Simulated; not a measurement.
C3H6OS2 (`C[C@H]1O[C@H](S)S1`). Total charge 0; spin multiplicity 1. All single points use the PBE0-D4/def2-TZVP geometry. It is one conformer, not always the lowest.

```xyz
12

C    -1.228   -1.250   -0.686
C    -0.249   -0.611    0.253
O     0.889   -0.073   -0.420
C     0.762    1.286   -0.053
S     2.194    2.013    0.739
S    -0.732    1.010    0.960
H    -2.104   -1.603   -0.136
H    -1.553   -0.540   -1.448
H    -0.760   -2.110   -1.174
H     0.066   -1.310    1.035
H     0.579    1.921   -0.924
H     2.136    1.265    1.853
```

Q: What is the dipole moment at PBE/def2-TZVPP? (Estimate.)

A: the program gave: 1.67 D, with components (-1.07, -1.29, -0.01) D in this frame, pointing from negative to positive charge.

Q: And with r2SCAN, B3LYP, ωB97M-V? (Estimate.)

A: The calculation gave: r2SCAN 1.76 D, B3LYP 1.68 D, ωB97M-V 1.68 D.

Q: Give the Mulliken charges with PBE, ωB97M-V, r2SCAN in def2-TZVPP. (Estimate.)

A: the program gave:
```tsv
atom	PBE	ωB97M-V	r2SCAN
C1	-0.24	-0.28	-0.13
C2	0.13	0.07	0.22
O3	-0.25	-0.29	-0.32
C4	0.08	0.00	0.17
S5	-0.14	-0.11	-0.13
S6	-0.16	-0.08	-0.17
H7	0.08	0.10	0.05
H8	0.09	0.10	0.04
H9	0.09	0.11	0.06
H10	0.09	0.12	0.06
H11	0.12	0.14	0.08
H12	0.10	0.10	0.09
```

B3LYP here is the variant with VWN-RPA as its local correlation; programs differ in this.

Wall-clock times of runs on this molecule (12 atoms): PBE0-D4/def2-TZVPP single point, 1.9 s; wB97M-V/def2-TZVPP single point, 3.2 s; PBE0-D4/def2-TZVP relaxation, 12 s. They ran on one NVIDIA H100 GPU, with 2 threads of AMD EPYC 7R13. The hosts and some GPUs were shared with other jobs. The program was a development build.
